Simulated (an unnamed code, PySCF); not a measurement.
Gas-phase enthalpy of formation at 298 K, by the atomisation route, of C/C=C(\C)CC (SMILES; C6H12). Geometries: B3LYP-D3(BJ)/def2-TZVP minima from the unnamed code, one conformer each, not searched for the lowest. Correlated levels leave the core frozen unless marked. UHF or UKS for open shells. Spin-orbit coupling is left out. Non-relativistic. CBS marks a two-point X^-3 extrapolation of the correlation energy; Hartree-Fock from the larger set. Thermal terms are rigid-rotor harmonic-oscillator values from B3LYP-D3(BJ) frequencies (PySCF) at 298.15 K and 1 atm. 1 Eh = 627.5095 kcal/mol.

```csv
species,count,"E, CCSD(T)/CBS(cc-pVTZ,cc-pVQZ) (unnamed code) (Eh)","E, PBE/def2-TZVPD (unnamed code) (Eh)",measured ΔHf at 0 K (kcal/mol),H(298) - H(0) of the element (kcal/mol)
C/C=C(\C)CC,1,-235.51619,-235.59394,-,-
C atom,6,-37.78949,-37.79605,169.98,0.25
H atom,12,-0.49995,-0.49962,51.63,1.01
```

Molecule: zero-point energy 103.06, H(298) - H(0) 5.76 kcal/mol. The route leaves out scalar relativity and anharmonic zero-point terms, the atoms' spin-orbit terms, and in the frozen-core level the core correlation. Atomic data: G2/97 table in ASE.

Measured: -15.1 kcal/mol (CRC Handbook, as tabulated in the package chemicals). This is an older compilation, not checked against later work.

### Question
Work out De, D0 and ΔHf at 0 and 298 K at both levels, and their errors against the measured value.

### Answer

The atoms' values sum to 1639.44 (0 K) and 13.62 (thermal), in kcal/mol.
- CCSD(T)/CBS(cc-pVTZ,cc-pVQZ): De = 1744.38; D0 = 1744.38 - 103.06 = 1641.32; ΔHf(0 K) = 1639.44 - 1641.32 = -1.88; ΔHf(298 K) = -1.88 + 5.76 - 13.62 = -9.74; error +5.4.
- PBE/def2-TZVPD: De = 1770.96; D0 = 1770.96 - 103.06 = 1667.90; ΔHf(0 K) = 1639.44 - 1667.90 = -28.46; ΔHf(298 K) = -28.46 + 5.76 - 13.62 = -36.32; error -21.2.
